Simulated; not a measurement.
Candidate structures of Bi, relaxed level by level: Bi (C2/m, No. 12, 2 atoms in the cell; start mp-23157; another form than the element's usual one); Bi (Pmma, No. 51, 2 atoms in the cell; start mp-1096851; another form than the element's usual one); Bi (model structure, Fm-3m, No. 225, 1 atoms in the cell); Bi (model structure, started from the diamond type, Fd-3m, No. 227, 2 atoms in the cell); rhombohedral A7 Bi. Levels: LDA (PAW, scalar-relativistic, without spin–orbit coupling).

Question: Rank the structures in energy at 0 K, level by level.

Answer: Lowest: LDA, rhombohedral A7 Bi. Energies above the lowest of these candidates, meV/atom:

| structure | LDA |
|---|---|
| rhombohedral A7 Bi | 0 |
| Bi (Pmma, No. 51, 2 atoms in the cell; start mp-1096851; another form than the element's usual one) | 22 |
| Bi (C2/m, No. 12, 2 atoms in the cell; start mp-23157; another form than the element's usual one) | 25 |
| Bi (model structure, Fm-3m, No. 225, 1 atoms in the cell) | 155 |
| Bi (model structure, started from the diamond type, Fd-3m, No. 227, 2 atoms in the cell) | 290 |

Rhombohedral A7 Bi was started from the A7 prototype. Spin–orbit coupling is strong in bismuth and can shift these energy differences.

Static-lattice energies; unlike cells have unlike k meshes, which leaves some meV/atom of uncertainty, so the order of the Pmma and C2/m cells is not settled. Other structures than these can lie lower.

Note: LDA has no dispersion term either, though it tends to give short spacings of layers, chains or molecules. Note: the relaxation could not lower the start's symmetry, so the cell can be a saddle point above a distorted one.

A model structure was made by putting elements into a prototype or built by hand; it is no filed structure, need not be a known phase, and can be a saddle point held by its symmetry.

A start named mp-… is a Materials Project structure, which need not be a measured phase.
